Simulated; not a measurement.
# Hydrogen abstraction

Start structure (SiNH5F, doublet), relaxed at PBE0-D4/def2-TZVP:

H1  (-0.588, 0.278, 1.559)
Si2  (-0.875, 0.892, 0.245)
F3  (-1.336, -0.236, -0.801)
N4  (1.352, -1.120, -0.188)
H5  (0.282, 1.640, -0.293)
H6  (-2.035, 1.813, 0.377)
H7  (2.287, -1.512, -0.038)
H8  (0.913, -1.755, -0.862)
(Å)

The step: SiH₃F ([F][SiH3]) + NH₂ → SiH₂F ([F][SiH2]) + NH₃; bonds formed: H1–N4; bonds broken: H1–Si2. Basis: def2-TZVPP and def2-QZVPP; cores frozen in the correlated methods; orbitals are unrestricted. Extrapolation: Hartree–Fock as exp(−7.88 √X), correlation as X^−2.97. Energies below are by CCSD(T) at an estimated basis limit (MP2 extrapolated from triple and quadruple zeta, plus CCSD(T) − MP2 in triple zeta).

Q: What are the electronic barrier and the energy of the step, from the start structure to the end structure? (Judge from chemistry; the value comes from the calculation.)

A: The calculation gives: Barrier 0.383 eV; step energy -0.614 eV (downhill); reverse barrier, their difference, 0.997 eV. Barrier and step energy count from the start structure, the reverse barrier from the end structure.

The saddle point: One imaginary mode of 600i cm⁻¹.
```json
{"pair": "H1–N4", "start (Å)": "2.96", "saddle (Å)": "1.54", "end (Å)": "1.01"}
{"pair": "H1–Si2", "start (Å)": "1.48", "saddle (Å)": "1.58", "end (Å)": "3.20"}
```

Zero-point energy (harmonic, PBE0-D4): ZPE is 1.316 eV at the start and 1.288 eV at the saddle, so the barrier goes from 0.383 to 0.354 eV.

The T1 diagnostic stays at or below 0.018. ⟨S²⟩ of the unrestricted Hartree–Fock references: 0.75 to 0.77 (a pure state has 0.75).

Radical steps of this kind take place in plasma deposition and etching.

Labels in which every atom is bracketed show which atoms are joined, not bond orders.

For scale, one of the runs: CCSD(T)/def2-TZVPP, 174 basis functions, launched by `dft run in.yaml --threads 4 --pin off --events-out ev --progress --plain --max-ram 9574MiB`. The run took 26 s on 4 CPU threads of an Intel Xeon 6975P-C (shared host), with 4.2 GiB of host memory at its peak.
